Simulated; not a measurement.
Results of HSE06 (PAW) for fcc Ag.

An unreconstructed slab of the (100) face, with its geometry taken from r²SCAN and not relaxed further under HSE06, has 6 atoms, two equal faces of 8.423 Å² each and an energy of -45561.9337 eV. A bulk cell of 2 atoms with the same orientation and in-plane k mesh has -15187.6260 eV. Energies are extrapolated to zero smearing.

Numerical settings: plane-wave cutoff 500 eV, 10×10×1 k mesh (along the axes of the cell as run), Fermi–Dirac smearing 0.1 eV, scalar-relativistic PAW data made under PBE.

Worked out: γ = (E_slab − N E_bulk per atom)/2A = [-45561.9337 − 6 × (-15187.6260/2)]/(2 × 8.423) = 0.0561 eV/Å². With 16.022 J/m² per eV/Å² this is 0.90 J/m², or 0.47 eV per surface cell and face.

Note: exact exchange on metals is sensitive to the k mesh and can open a false gap; the run warned that its exchange threshold was loose for the stress.

The program is a code for electronic structure.
